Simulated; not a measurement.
The same path of C2H5ClNOP (11 atoms, charge 0, multiplicity 1) was run 3 times with different band settings. Lost on the way: P2–H8. Made: N3–H8.

These are results of RKS PBE-D4/def2-SVP, not measurements.

Relaxed end points:

```xyz
11
Properties=species:S:1:pos:R:3
O 1.242 -2.860 -0.252
P 0.189 -2.036 0.735
N 0.257 -0.459 -0.047
C -0.600 0.459 0.195
C -0.509 1.788 -0.498
Cl -2.112 2.228 -1.210
H 1.973 -2.274 -0.538
H 1.078 -1.601 1.809
H -1.452 0.359 0.914
H -0.246 2.593 0.219
H 0.246 1.746 -1.304
```

```xyz
11
Properties=species:S:1:pos:R:3
O 1.645 -2.585 0.089
P 0.256 -2.156 0.969
N 0.156 -0.554 0.335
C -0.601 0.523 0.587
C -0.475 1.738 -0.210
Cl -1.472 1.677 -1.832
H 1.403 -3.240 -0.594
H 0.887 -0.423 -0.387
H -1.421 0.404 1.311
H -0.871 2.628 0.308
H 0.560 1.930 -0.555
```

Common settings: spring 5.0 eV/Å²; optimiser quadratic models (default); start path through a guess of the saddle point; iteration limit 60; end points relaxed.

| run | movable images | climbing image | force threshold |
| --- | --- | --- | --- |
| 1 | 5 | yes | 0.05 eV/Å |
| 2 | 2 | no | 0.05 eV/Å |
| 3 | 5 | yes | 0.2 eV/Å |

Problem. What does each run give, and how far can it be trusted?

Solution. Run 1: converged after 11 iterations, highest image 1.875 eV above the first end. Neighbouring images differ by up to 1.4 eV, so the band resolves the path poorly. A vibrational analysis at the climbing image gives one clearly imaginary mode, 1170i cm⁻¹: a first-order saddle point.
Run 2: converged after 10 iterations, highest image 0.629 eV above the first end. No image climbed, so the highest image needn't sit at the top of the path. A band with more images between the same ends climbed to 1.88 eV, so this one has probably stepped over the top. So few images can step over the top or miss a turn of the path.
Run 3: converged after 10 iterations, highest image 1.875 eV above the first end. The threshold of 0.2 eV/Å is loose, so the images may lie well off the minimum-energy path. Neighbouring images differ by up to 1.4 eV, so the band resolves the path poorly. Another band between the same ends (5 images) ends at a top of the same energy, where a vibrational analysis finds 1 clearly imaginary mode.
The orbitals stay closed-shell, which can raise the energy where a bond breaks towards radicals; this wasn't checked here.

Wall-clock times: PBE-D4/def2-SVP relaxation (2 runs, 11 atoms), 28 to 30 s each; PBE-D4/def2-SVP vibrational analysis, 60 s; PBE-D4/def2-SVP path search (3 runs, 11 atoms), 35 to 95 s each. They ran on 2 threads of Intel Xeon Platinum 8488C (Sapphire Rapids). Launch command: `dft run input.yaml --threads 2 --pin off --max-ram 3072MiB --backend cpu --events-out ev --progress --plain --runs-dir out`. Each time covers all that its run computed. The hosts were shared, and the program was a development build.
